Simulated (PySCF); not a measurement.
C2H4, charge +2, singlet, at a GFN2-xTB geometry of the parent state (a state made from the parent by changing its charge).

Input for PySCF:
```python
from pyscf import gto, scf, mp

mol = gto.M(
    atom='''
C    -0.652257   -0.040606    0.002958
C     0.652257    0.040606   -0.002958
H    -1.330139    0.738756    0.372842
H    -1.231558   -0.898233   -0.361223
H     1.336772   -0.811258    0.094558
H     1.224925    0.970735   -0.106177
''',
    basis='6-31g*',
    charge=2,
    spin=0,
    verbose=4,
)

mf = scf.RHF(mol)
mf.kernel()

pt = mp.MP2(mf)
pt.kernel()
print('E(MP2) = %.10f' % pt.e_tot)
mf.analyze()
```

Problem. What does this run give for the total energy, number of basis functions, SCF-reference HOMO-LUMO gap, nuclear repulsion energy, SCF-reference HOMO energy?

Solution. 
```yaml
total_energy: -77.204780 Ha
number_of_basis_functions: 36
SCF-reference HOMO-LUMO gap: 13.71 eV
nuclear_repulsion_energy: 33.4354 Eh
SCF-reference HOMO energy: -31.05 eV
```
